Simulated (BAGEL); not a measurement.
**B3LYP/6-31G(d) (density fitting with qzvpp-jkfit, spherical functions) run of C2H5NS (SMILES [H]/N=C(/C)S)**

Aim: the energy change on altering one bond length of C2H5NS at B3LYP/6-31G* (density fitting with qzvpp-jkfit, spherical functions), from 2 runs. 

The results are computed with BAGEL 1.2.2.

**1. Starting point**

The species is C2H5NS (9 atoms), meant as a singlet with charge 0. SMILES: `[H]/N=C(/C)S`. The coordinates come from a PBE0-D4/def2-TZVP relaxation. This is one conformer, not always the lowest.

Bond lengths: C1–C2 1.494 Å, C2–N3 1.262 Å, C2–S4 1.781 Å, C1–H5 1.093 Å, C1–H6 1.093 Å, C1–H7 1.089 Å, N3–H8 1.019 Å, S4–H9 1.342 Å. Some angles: C1–C2–N3 121.1°, C1–C2–S4 116.7°, N3–C2–S4 122.2°, C2–C1–H5 110.6°, C2–C1–H6 110.6°, C2–C1–H7 108.9°, C2–N3–H8 112.9°, C2–S4–H9 97.8°, H5–C1–H6 107.8°, H5–C1–H7 109.5°.

**2. The energy at B3LYP/6-31G(d) (density fitting with qzvpp-jkfit, spherical functions)**

calc.json

```json
{ "bagel": [

{
  "title": "molecule",
  "basis": "6-31gs.json",
  "df_basis": "qzvpp-jkfit",
  "angstrom": true,
  "geometry": [
    { "atom": "C", "xyz": [    0.539700,    0.823300,   -0.338400 ] },
    { "atom": "C", "xyz": [   -0.043800,   -0.522700,   -0.054500 ] },
    { "atom": "N", "xyz": [    0.371500,   -1.552400,   -0.654500 ] },
    { "atom": "S", "xyz": [   -1.341500,   -0.591100,    1.162800 ] },
    { "atom": "H", "xyz": [    0.969200,    1.255300,    0.568800 ] },
    { "atom": "H", "xyz": [   -0.231300,    1.507700,   -0.700900 ] },
    { "atom": "H", "xyz": [    1.316700,    0.718700,   -1.094000 ] },
    { "atom": "H", "xyz": [   -0.111800,   -2.401800,   -0.366400 ] },
    { "atom": "H", "xyz": [   -1.380200,    0.716700,    1.459800 ] }
  ]
},
{
  "title": "ks",
  "xc_func": "b3lyp"
},
{
  "title": "print",
  "file": "orbitals.molden",
  "orbitals": true
}

]}
```

The basis set 6-31G* is read from a file made from the Basis Set Exchange's data (not shown).

On the command line:

```
$ BAGEL_NUM_THREADS=1 BAGEL calc.json > calc.out
```

Standard output:

```text
* using 1 threads per process

  ===============================================================
  ===============================================================

  *** Geometry ***

  { "atom" : "C", "xyz" : [      1.019885,      1.555812,     -0.639483 ] },
  { "atom" : "C", "xyz" : [     -0.082770,     -0.987760,     -0.102990 ] },
  { "atom" : "N", "xyz" : [      0.702033,     -2.933611,     -1.236826 ] },
  { "atom" : "S", "xyz" : [     -2.535068,     -1.117017,      2.197374 ] },
  { "atom" : "H", "xyz" : [      1.831523,      2.372173,      1.074876 ] },
  { "atom" : "H", "xyz" : [     -0.437094,      2.849140,     -1.324509 ] },
  { "atom" : "H", "xyz" : [      2.488202,      1.358146,     -2.067360 ] },
  { "atom" : "H", "xyz" : [     -0.211271,     -4.538744,     -0.692396 ] },
  { "atom" : "H", "xyz" : [     -2.608200,      1.354367,      2.758622 ] },

  Number of auxiliary basis functions:      445

  Since a DF basis is specified, we compute 2- and 3-index integrals:
    o Being stored without compression. Storage requirement is 0.017 GB

  Number of basis functions:       70
  Number of electrons      :       40

    * METHOD: MOLECULE                             0.38

  *** Kohn-Sham DFT ***

    * Removing 16780 points whose weight is below 1.00e-10
    * Grid points: 117374

  === Nuclear Repulsion ===
   154.7656820741

       - DIIS with orbital gradients will be used.

  === KS iteration (b3lyp / 6-31gs.json) ===
      0       -494.28833256          0.15014681           0.91
      1       -476.79472612          0.18411842           0.45
      2       -502.34831452          0.14515262           0.45
      3       -529.70581543          0.07905977           0.45
      4       -531.70521112          0.03538358           0.52
      5       -531.91015464          0.02303457           0.43
      6       -532.07267874          0.01087145           0.43
      7       -532.10033313          0.01041156           0.43
      8       -532.13515104          0.00354103           0.44
      9       -532.14019727          0.00053701           0.42
     10       -532.14034482          0.00005155           0.43
     11       -532.14034615          0.00001440           0.44
     12       -532.14034626          0.00000307           0.43
     13       -532.14034627          0.00000159           0.43
     14       -532.14034627          0.00000050           0.46
     15       -532.14034627          0.00000021           0.43
     16       -532.14034627          0.00000009           0.43
     17       -532.14034627          0.00000001           0.42
     18       -532.14034627          0.00000000           0.44
    * SCF iteration converged.

    * Permanent dipole moment:
           (    0.194216,    -0.696845,    -0.322988) a.u.

    * METHOD: KS                                   9.86

    * METHOD: PRINT                                0.01

  ===============================================================
```

Wall time 11 s (1 thread of Intel Xeon Platinum 8259CL at 2.50GHz (Skylake/Cascade Lake), shared host); peak memory 0.41 GiB.

**3. The distorted shape at the same level**

calc.json

```json
{ "bagel": [

{
  "title": "molecule",
  "basis": "6-31gs.json",
  "df_basis": "qzvpp-jkfit",
  "angstrom": true,
  "geometry": [
    { "atom": "C", "xyz": [    1.188554,    0.857500,   -0.947054 ] },
    { "atom": "C", "xyz": [    0.605054,   -0.488500,   -0.663154 ] },
    { "atom": "N", "xyz": [    1.020354,   -1.518200,   -1.263154 ] },
    { "atom": "S", "xyz": [   -1.341500,   -0.591100,    1.162800 ] },
    { "atom": "H", "xyz": [    1.618054,    1.289500,   -0.039854 ] },
    { "atom": "H", "xyz": [    0.417554,    1.541900,   -1.309554 ] },
    { "atom": "H", "xyz": [    1.965554,    0.752900,   -1.702654 ] },
    { "atom": "H", "xyz": [    0.537054,   -2.367600,   -0.975054 ] },
    { "atom": "H", "xyz": [   -1.380200,    0.716700,    1.459800 ] }
  ]
},
{ "title": "ks", "xc_func": "b3lyp" },
{ "title": "print", "file": "orbitals.molden", "orbitals": true }

]}
```

The basis set 6-31G* is read from a file made from the Basis Set Exchange's data (not shown).

On the command line:

```
$ BAGEL_NUM_THREADS=1 BAGEL calc.json > calc.out
```

Standard output:

```text
* using 1 threads per process

  ===============================================================
  ===============================================================

  *** Geometry ***

  { "atom" : "C", "xyz" : [      2.246042,      1.620440,     -1.789673 ] },
  { "atom" : "C", "xyz" : [      1.143386,     -0.923131,     -1.253179 ] },
  { "atom" : "N", "xyz" : [      1.928190,     -2.868982,     -2.387015 ] },
  { "atom" : "S", "xyz" : [     -2.535068,     -1.117017,      2.197374 ] },
  { "atom" : "H", "xyz" : [      3.057679,      2.436802,     -0.075313 ] },
  { "atom" : "H", "xyz" : [      0.789063,      2.913769,     -2.474698 ] },
  { "atom" : "H", "xyz" : [      3.714359,      1.422775,     -3.217550 ] },
  { "atom" : "H", "xyz" : [      1.014885,     -4.474116,     -1.842585 ] },
  { "atom" : "H", "xyz" : [     -2.608200,      1.354367,      2.758622 ] },

  Number of auxiliary basis functions:      445

  Since a DF basis is specified, we compute 2- and 3-index integrals:
    o Being stored without compression. Storage requirement is 0.017 GB

  Number of basis functions:       70
  Number of electrons      :       40

    * METHOD: MOLECULE                             0.40

  *** Kohn-Sham DFT ***

    * Removing 15522 points whose weight is below 1.00e-10
    * Grid points: 118632

  === Nuclear Repulsion ===
   132.8421800943

       - DIIS with orbital gradients will be used.

  === KS iteration (b3lyp / 6-31gs.json) ===
      0       -501.61645573          0.14268194           0.87
      1       -463.86892884          0.15856929           0.44
      2       -499.37211649          0.13232824           0.46
      3       -522.57360277          0.12763050           0.44
      4       -531.59750111          0.02899091           0.45
      5       -528.82103516          0.05146629           0.45
      6       -531.63201476          0.03213275           0.43
      7       -532.04456270          0.00741307           0.43
      8       -532.04794516          0.00646634           0.42
      9       -532.07043867          0.00213041           0.43
     10       -532.07260584          0.00102826           0.42
     11       -532.07339041          0.00016341           0.43
     12       -532.07340443          0.00004696           0.43
     13       -532.07340478          0.00004862           0.45
     14       -532.07340583          0.00000538           0.44
     15       -532.07340584          0.00000220           0.45
     16       -532.07340584          0.00000060           0.45
     17       -532.07340584          0.00000019           0.43
     18       -532.07340584          0.00000003           0.43
     19       -532.07340584          0.00000005           0.46
     20       -532.07340584          0.00000001           0.42
    * SCF iteration converged.

    * Permanent dipole moment:
           (   -0.737645,    -0.596699,     0.580968) a.u.

    * METHOD: KS                                  10.61

    * METHOD: PRINT                                0.01

  ===============================================================
```

Run time: 11 s. Hardware: 1 thread of Intel Xeon Platinum 8259CL at 2.50GHz (Skylake/Cascade Lake), shared host; peak memory 0.41 GiB.

**4. Outcome**

At B3LYP/6-31G* (density fitting with qzvpp-jkfit, spherical functions):

| quantity | value |
| --- | --- |
| first shape: total energy | -532.14035 Eh |
| first shape: dipole moment | 2.01 D |
| first shape: HOMO energy | -6.92 eV |
| first shape: LUMO energy | 0.06 eV |
| first shape: HOMO–LUMO gap | 6.98 eV |
| distorted shape: total energy | -532.07341 Eh |
| distorted shape: dipole moment | 2.83 D |
| distorted shape: HOMO energy | -6.21 eV |
| distorted shape: LUMO energy | -2.95 eV |
| distorted shape: HOMO–LUMO gap | 3.25 eV |
| energy change with the C2–S4 bond stretched from 1.781 to 2.671 Å | 1.822 eV |

What this shows: One bond (distorted shape) is far stretched, which a spin-restricted single reference describes badly; a broken-symmetry solution may lie lower. With the C2–S4 bond stretched from 1.781 to 2.671 Å the energy rises by 1.82 eV (42 kcal/mol). The first shape isn't relaxed at this level, so the change isn't measured from a minimum. A restricted reference can't describe the breaking bond well at this length.
